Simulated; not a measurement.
Input file for the program: R-PBE/def2-TZVPPD on CH2O2 (SMILES O=CO) with ghost functions, monomers drawn apart or pushed together. Files ending in .json are basis or fitting sets from the Basis Set Exchange.

Input:
```yaml
crystal:
  periodic: [false, false, false]
  atoms:
    - {symbol: O, position_ang: [-0.10845970, -1.22546898, 3.58236614]}
    - {symbol: C, position_ang: [0.10037316, -0.21912080, 4.19749643]}
    - {symbol: O, position_ang: [0.29649120, 0.99283553, 3.65509310]}
    - {symbol: H, position_ang: [0.16035924, -0.14955667, 5.29113030]}
    - {symbol: H, position_ang: [0.23770063, 0.89891940, 2.68889671]}
basis:
  gaussian:
    orbitals: def2-TZVPPD.json
    ghost_atoms:
      - {symbol: H, position_ang: [0.01501223, 0.41293252, -0.44022360]}
      - {symbol: H, position_ang: [-0.07755115, -0.19628376, -0.01959170]}
hamiltonian:
  xc: {name: PBE}
scf: {lower_state_search: off}
```

The head of its log:

```
WARN dft: RAYON_NUM_THREADS=1 ignored (pool sized by the plan → 1); use --threads N
Functional definition: PBE
these checks for a lower state are left out or cut short: stability, starts, cluster_reference, orbital_swaps, neighbouring_geometries, increment
integrals: 0.06 GiB planned
764 factors; their error is unknown
mean field: 0.58 GiB planned
mean field evaluation 1: about -5154.4079 eV, gradient 6.2e1 eV
mean field evaluation 2: about -5131.5629 eV, gradient 1.2e2 eV
```

Problem. Predict the final total energy.

Solution. -189.6488 hartree.
